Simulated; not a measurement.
Input:

Input:
```yaml
crystal:
  periodic: [false, false, false]
  atoms:
    - {symbol: C, position_ang: [-0.01834054, -0.04095923, -1.20035978]}
    - {symbol: C, position_ang: [0.00307410, 0.01730012, 0.18214472]}
    - {symbol: N, position_ang: [0.02261523, 0.11860536, 1.35580394]}
    - {symbol: H, position_ang: [0.88544576, -0.36826819, -1.70388387]}
    - {symbol: H, position_ang: [-0.95215375, -0.32001471, -1.67745335]}
basis:
  gaussian:
    orbitals: def2-TZVPD
hamiltonian:
  xc: {name: PBE-QIDH}
total_charge: -1
magnetization: {spin_polarized: false}
correlation: {electrons: outside_noble_gas}
```

Task: Which total energy does the run end on?

Result: -132.00911 Eh (PBE-QIDH/def2-TZVPD). The basis has 129 functions.

It need not be the lowest isomer of its formula. Whether it binds its extra electron was not tested at this geometry.
